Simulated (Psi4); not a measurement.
**CH5OSi (SMILES C[SiH]O): a chain of runs**

Wanted: a structure relaxation (doublet CH5OSi, UB97-3c/def2-mTZVP), then the energy (singlet CH5OSi+, B97-3c/def2-mTZVP), then a geometry optimisation (singlet CH5OSi+, B97-3c/def2-mTZVP), then the energy (doublet CH5OSi, UB97-3c/def2-mTZVP) of CH5OSi. 

The results are computed with Psi4 1.11.

## 1. Starting point

CH5OSi has 8 atoms, charge 0, and is taken as a doublet. SMILES: `C[SiH]O`. All atoms were displaced at random from a relaxed shape. The run starts from this shape.

Bond lengths: C1–Si2 1.810 Å, Si2–O3 1.707 Å, C1–H4 1.135 Å, C1–H5 0.983 Å, C1–H6 1.152 Å, Si2–H7 1.440 Å, O3–H8 1.125 Å. Angles: C1–Si2–O3 109.2°, C1–Si2–H7 116.9°, O3–Si2–H7 109.0°, Si2–C1–H4 107.0°, Si2–C1–H5 113.0°, Si2–C1–H6 102.8°, Si2–O3–H8 121.0°, H4–C1–H5 120.3°, H4–C1–H6 101.1°, H5–C1–H6 110.7°.

## 2. A structure relaxation at UB97-3c/def2-mTZVP (density fitting) (run 1)

Input file ch5osi.inp:

```
memory 1.6 GB

molecule system {
  0 2
  C     -0.639905     0.987865    -0.150562
  Si     0.685409    -0.224908    -0.374967
  O      0.182736    -1.727541     0.258926
  H     -1.602416     0.493330    -0.491349
  H     -0.399242     1.883672    -0.476639
  H     -0.787568     0.996990     0.991924
  H      1.973380     0.108731     0.176013
  H      0.835523    -2.639372     0.172693
  symmetry c1
}

set {
  reference uks
}

result, w = opt('b97-3c', return_wfn=True)
print_variables()
```

Launch:

```bash
$ psi4 ch5osi.inp ch5osi.out -n 1
```

ch5osi.out:

```text
[...]
  Running in c1 symmetry.
[...]
  Nuclear repulsion =  107.705366358587568
[...]
  Multiplicity = 2
[...]
  Nalpha       = 17
  Nbeta        = 16
[...]
    Number of basis functions: 80
[...]
   @DF-UKS iter   1:  -405.10864408988925   -5.27794e-03   1.42582e-02 ADIIS/DIIS
[...]
   @DF-UKS iter   8:  -405.71671912159405   -1.30740e-12   2.89378e-09 DIIS
[...]
   @S^2 Observed:                7.529156897E-01
[...]
  @DF-UKS Final Energy:  -405.71671912159405
   => Energetics <=
    Nuclear Repulsion Energy =            107.8221371472724712
    One-Electron Energy =                -773.6507849756387714
    Two-Electron Energy =                 296.8024899430722598
    DFT Exchange-Correlation Energy =     -36.6616663388913651
    Empirical Dispersion Energy =          -0.0288948974086513
    VV10 Nonlocal Energy =                  0.0000000000000000
    Total Energy =                       -405.7167191215940534
[...]
 Multipole Moments:
 ------------------------------------------------------------------------------------
     Multipole            Electronic (a.u.)      Nuclear  (a.u.)        Total (a.u.)
 ------------------------------------------------------------------------------------
 L = 1.  Multiply by 2.5417464519 to convert [e a0] to [Debye]
 Dipole X            :          1.2911814           -1.1025804            0.1886010
 Dipole Y            :         -3.0550337            3.0089872           -0.0460465
 Dipole Z            :         -1.1446837            1.1191238           -0.0255599
 Magnitude           :                                                    0.1958160
[...]
  -Total Gradient:
     Atom            X                  Y                   Z
    ------   -----------------  -----------------  -----------------
       1        0.000035833215    -0.000010232015    -0.000043242918
       2       -0.000032449095     0.000064326931    -0.000053552230
       3        0.000059088789     0.000022694855    -0.000058658818
       4        0.000007410905    -0.000027019064     0.000032017510
       5        0.000003350156    -0.000031281671     0.000032507465
       6       -0.000029266683     0.000047454917     0.000016740421
       7       -0.000033388090     0.000008330513     0.000047387249
       8        0.000001169411     0.000038784635    -0.000041097672
[...]
```

On the terminal:

```text
Optimizer: Optimization complete!
```

Run time: 2.2 min. Hardware: 1 thread of Intel Xeon Platinum 8259CL at 2.50GHz (Skylake/Cascade Lake), shared host; peak memory 0.64 GiB.

The path in brief:

```
step  energy from the first frame kept (eV)  largest force (eV/Å)
   0                                 0.0000                6.9151
   1                                -0.9616                1.8643
   2                                -1.0330                1.1064
   3                                -1.0472                0.6285
   4                                -1.0520                0.2575
   5                                -1.0533                0.1646
   6                                -1.0538                0.0156
   7                                -1.0538                0.0092
   8                                -1.0538                0.0046
```

After the run. Bond lengths: C1–Si2 1.875 Å, Si2–O3 1.675 Å, C1–H4 1.088 Å, C1–H5 1.088 Å, C1–H6 1.091 Å, Si2–H7 1.504 Å, O3–H8 0.961 Å. Angles: C1–Si2–O3 105.9°, C1–Si2–H7 110.4°, O3–Si2–H7 109.7°, Si2–C1–H4 111.4°, Si2–C1–H5 110.8°, Si2–C1–H6 110.3°, Si2–O3–H8 115.9°, H4–C1–H5 108.1°, H4–C1–H6 108.0°, H5–C1–H6 108.2°.

## 3. The singlet cation: a single-point energy at B97-3c/def2-mTZVP (density fitting) (run 2)

Input file calc.inp:

```
memory 1600 mb

molecule {
  1 1
  C     -0.665078     0.980435    -0.050195
  Si     0.691807    -0.257724    -0.423797
  O      0.191869    -1.704400     0.257163
  H     -1.609859     0.680826    -0.498307
  H     -0.406491     1.965185    -0.434761
  H     -0.815198     1.064548     1.026964
  H      1.986726     0.177309     0.204981
  H      0.841692    -2.412332     0.262213
}

set reference rks

e_tot, wfn = energy('b97-3c', return_wfn=True)
```

Launch:

```bash
$ psi4 -i calc.inp -o calc.out -n 1
```

calc.out:

```text
[...]
  Running in c1 symmetry.
[...]
  Nuclear repulsion =  107.822130731434441
[...]
  Multiplicity = 1
[...]
  Nalpha       = 16
  Nbeta        = 16
[...]
    Number of basis functions: 80
[...]
   @DF-RKS iter   1:  -404.90936071552255    2.25271e-01   1.37074e-02 DIIS/ADIIS
[...]
   @DF-RKS iter  10:  -405.43467771389908   -1.99645e-08   5.74438e-07 DIIS
[...]
    Orbital Energies [Eh]
    ---------------------
    Doubly Occupied:
       1A    -65.714331     2A    -19.011423     3A    -10.105311
       4A     -5.403620     5A     -3.823501     6A     -3.815821
       7A     -3.812833     8A     -1.170499     9A     -0.859990
      10A     -0.737509    11A     -0.654326    12A     -0.584948
      13A     -0.570717    14A     -0.563058    15A     -0.542477
      16A     -0.515926
[...]
  @DF-RKS Final Energy:  -405.43467771389908
   => Energetics <=
    Nuclear Repulsion Energy =            107.8221307314344415
    One-Electron Energy =                -765.2089343540421851
    Two-Electron Energy =                 288.3251410058611555
    DFT Exchange-Correlation Energy =     -36.3441202004763113
    Empirical Dispersion Energy =          -0.0288948966761668
    VV10 Nonlocal Energy =                  0.0000000000000000
    Total Energy =                       -405.4346777138990774
[...]
 Multipole Moments:
 ------------------------------------------------------------------------------------
     Multipole            Electronic (a.u.)      Nuclear  (a.u.)        Total (a.u.)
 ------------------------------------------------------------------------------------
 L = 1.  Multiply by 2.5417464519 to convert [e a0] to [Debye]
 Dipole X            :          1.8826840           -1.1025820            0.7801020
 Dipole Y            :         -2.8221705            3.0089857            0.1868152
 Dipole Z            :         -1.7137221            1.1191228           -0.5945993
 Magnitude           :                                                    0.9985026
[...]
```

Run time: 16 s. Hardware: 1 thread of Intel Xeon Platinum 8259CL at 2.50GHz (Skylake/Cascade Lake), shared host; peak memory 0.58 GiB.

## 4. The singlet cation: a structure relaxation at B97-3c/def2-mTZVP (density fitting) (run 3)

Input file input.in:

```
memory 1.6 GB

molecule m {
  1 1
  C
  Si 1 1.874501
  O 2 1.675266 1 105.86468
  H 1 1.087741 2 111.38813 3 -61.36001
  H 1 1.088343 4 108.06077 2 121.93828
  H 1 1.090817 4 107.96961 5 116.78214
  H 2 1.503805 3 109.68365 1 119.1362
  H 3 0.96097 2 115.88091 7 -52.26998
  symmetry c1
}

set reference rks

result, w = optimize("b97-3c", return_wfn=True)
```

Launch:

```bash
$ psi4 input.in input.out -n 1
```

input.out:

```text
[...]
  Running in c1 symmetry.
[...]
  Nuclear repulsion =  107.822127942378756
[...]
  Multiplicity = 1
[...]
  Nalpha       = 16
  Nbeta        = 16
[...]
    Number of basis functions: 80
[...]
   @DF-RKS iter   1:  -404.90936061272544    2.25271e-01   1.37074e-02 DIIS/ADIIS
[...]
   @DF-RKS iter   7:  -405.47416354698777   -7.95808e-13   3.09065e-09 DIIS
[...]
  @DF-RKS Final Energy:  -405.47416354698777
   => Energetics <=
    Nuclear Repulsion Energy =            110.3675705832713732
    One-Electron Energy =                -770.2826170197336069
    Two-Electron Energy =                 290.8837298232080002
    DFT Exchange-Correlation Energy =     -36.4124666115873339
    Empirical Dispersion Energy =          -0.0303803221461820
    VV10 Nonlocal Energy =                  0.0000000000000000
    Total Energy =                       -405.4741635469877679
[...]
 Multipole Moments:
 ------------------------------------------------------------------------------------
     Multipole            Electronic (a.u.)      Nuclear  (a.u.)        Total (a.u.)
 ------------------------------------------------------------------------------------
 L = 1.  Multiply by 2.5417464519 to convert [e a0] to [Debye]
 Dipole X            :          0.0005037           -0.0017686           -0.0012649
 Dipole Y            :         -0.8412740            1.4955305            0.6542565
 Dipole Z            :          3.0030378           -2.6951451            0.3078926
 Magnitude           :                                                    0.7230844
[...]
  -Total Gradient:
     Atom            X                  Y                   Z
    ------   -----------------  -----------------  -----------------
       1        0.000019758972    -0.000033145314     0.000079678486
       2       -0.000036180483    -0.000023012678    -0.000044536650
       3        0.000037850791    -0.000073369276    -0.000003204809
       4        0.000000396655     0.000022887336    -0.000050732338
       5        0.000005873942     0.000004366300    -0.000002930038
       6       -0.000015782562     0.000010071915     0.000019282912
       7        0.000012797568    -0.000048385048     0.000024134178
       8       -0.000024893480    -0.000056198295    -0.000005659962
[...]
```

The script printed:

```text
Optimizer: Optimization complete!
```

Run time: 1.9 min. Hardware: 1 thread of Intel Xeon Platinum 8259CL at 2.50GHz (Skylake/Cascade Lake), shared host; peak memory 0.64 GiB.

Step by step:

```
step  energy from the first frame kept (eV)  largest force (eV/Å)
   0                                 0.0000                4.4292
   1                                -0.6403                2.5783
   2                                -0.9396                0.9365
   3                                -1.0382                0.3305
   4                                -1.0650                0.1719
   5                                -1.0698                0.1056
   6                                -1.0716                0.0364
   7                                -1.0729                0.0539
   8                                -1.0740                0.0338
   9                                -1.0744                0.0277
  10                                -1.0745                0.0161
  11                                -1.0745                0.0045
```

After the run. Bond lengths: C1–Si2 1.810 Å, Si2–O3 1.591 Å, C1–H4 1.087 Å, C1–H5 1.092 Å, C1–H6 1.092 Å, Si2–H7 1.470 Å, O3–H8 0.967 Å. Angles: C1–Si2–O3 117.1°, C1–Si2–H7 125.2°, O3–Si2–H7 117.6°, Si2–C1–H4 111.3°, Si2–C1–H5 110.2°, Si2–C1–H6 110.2°, Si2–O3–H8 124.7°, H4–C1–H5 109.3°, H4–C1–H6 109.2°, H5–C1–H6 106.4°.

## 5. A single-point energy at UB97-3c/def2-mTZVP (density fitting) (run 4)

Input file ch5osi.xyz:

```xyz
8
CH5OSi
C     -0.711299     0.961133     0.006707
Si     0.599125    -0.234630    -0.354103
O      0.393689    -1.719096     0.179830
H     -1.520638     0.503083     0.569345
H     -1.108572     1.377708    -0.921218
H     -0.308433     1.801795     0.575485
H      1.832600     0.057819    -1.098859
H      1.022071    -2.442901     0.051463
```

Input file ch5osi.py:

```python
import psi4

psi4.set_memory(1600000000)
psi4.set_num_threads(1)
psi4.core.set_output_file('psi4.out', False)

with open('ch5osi.xyz') as f:
    atoms = ''.join(f.readlines()[2:])
molecule = psi4.geometry('0 2\n' + atoms + 'symmetry c1')

psi4.set_options(dict(reference='uks'))

E = psi4.energy("b97-3c")
print(f'b97-3c energy: {E:.10f} Eh')
```

Launch:

```bash
$ python ch5osi.py
```

psi4.out:

```text
[...]
  Running in c1 symmetry.
[...]
  Nuclear repulsion =  110.367573995834007
[...]
  Multiplicity = 2
[...]
  Nalpha       = 17
  Nbeta        = 16
[...]
    Number of basis functions: 80
[...]
   @DF-UKS iter   1:  -405.12901459510863    1.04745e-01   1.43212e-02 ADIIS/DIIS
[...]
   @DF-UKS iter  10:  -405.68423575740121   -1.34615e-08   4.82362e-07 DIIS
[...]
   @S^2 Observed:                7.569898226E-01
[...]
    Orbital Energies [Eh]
    ---------------------
    Alpha Occupied:
       1A    -65.389320     2A    -18.750461     3A     -9.887716
       4A     -5.087789     5A     -3.503096     6A     -3.503093
       7A     -3.499966     8A     -0.934665     9A     -0.648139
      10A     -0.517281    11A     -0.413776    12A     -0.370713
      13A     -0.367838    14A     -0.332137    15A     -0.313059
      16A     -0.290634    17A     -0.096232
    Alpha Virtual:
      18A     -0.023052    19A      0.009092    20A      0.052475
      21A      0.072687    22A      0.085328    23A      0.101913
      24A      0.131095    25A      0.162231    26A      0.184117
[...]
  @DF-UKS Final Energy:  -405.68423575740121
   => Energetics <=
    Nuclear Repulsion Energy =            110.3675739958340074
    One-Electron Energy =                -778.6907311982537294
    Two-Electron Energy =                 299.3687042400856626
    DFT Exchange-Correlation Energy =     -36.6994024774159300
    Empirical Dispersion Energy =          -0.0303803176512952
    VV10 Nonlocal Energy =                  0.0000000000000000
    Total Energy =                       -405.6842357574012112
[...]
 Multipole Moments:
 ------------------------------------------------------------------------------------
     Multipole            Electronic (a.u.)      Nuclear  (a.u.)        Total (a.u.)
 ------------------------------------------------------------------------------------
 L = 1.  Multiply by 2.5417464519 to convert [e a0] to [Debye]
 Dipole X            :          1.2734874           -1.1784836            0.0950038
 Dipole Y            :         -2.9308967            2.8425198           -0.0883769
 Dipole Z            :          0.1533921           -0.1780067           -0.0246145
 Magnitude           :                                                    0.1320685
[...]
```

On the terminal:

```text
b97-3c energy: -405.6842357574 Eh
```

It took 13 s on 1 thread of Intel Xeon Platinum 8259CL at 2.50GHz (Skylake/Cascade Lake), shared host; peak memory 0.57 GiB.

## 6. Summary of results

| quantity | value |
| --- | --- |
| run 1, UB97-3c/def2-mTZVP: total energy at the end | -405.71672 Eh |
| run 1, UB97-3c/def2-mTZVP: dipole moment | 0.50 D |
| run 1, UB97-3c/def2-mTZVP: HOMO energy (highest over α and β) | -4.36 eV |
| run 1, UB97-3c/def2-mTZVP: LUMO energy (lowest over α and β) | -3.13 eV |
| run 1, UB97-3c/def2-mTZVP: ⟨S²⟩ | 0.753 |
| singlet cation, run 2: total energy | -405.43468 Eh |
| singlet cation, run 2: HOMO energy | -14.04 eV |
| singlet cation, run 2: LUMO energy | -10.80 eV |
| singlet cation, run 2: HOMO–LUMO gap | 3.24 eV |
| singlet cation, run 3: total energy at the end | -405.47416 Eh |
| singlet cation, run 3: HOMO energy | -14.44 eV |
| singlet cation, run 3: LUMO energy | -8.71 eV |
| singlet cation, run 3: HOMO–LUMO gap | 5.73 eV |
| run 4, UB97-3c/def2-mTZVP: total energy | -405.68424 Eh |
| run 4, UB97-3c/def2-mTZVP: dipole moment | 0.34 D |
| run 4, UB97-3c/def2-mTZVP: HOMO energy (highest over α and β) | -2.62 eV |
| run 4, UB97-3c/def2-mTZVP: LUMO energy (lowest over α and β) | -1.57 eV |
| run 4, UB97-3c/def2-mTZVP: ⟨S²⟩ | 0.757 |
| adiabatic ionisation energy (to the singlet cation, no zero-point term) | 6.600 eV |

In words: The adiabatic ionisation energy (to the singlet cation, no zero-point term) is 6.60 eV (637 kJ/mol). The optimisation (run 1, UB97-3c/def2-mTZVP) took 9 steps and changed the energy by -1.054 eV. The optimisation (singlet cation, run 3) took 12 steps and changed the energy by -1.074 eV.
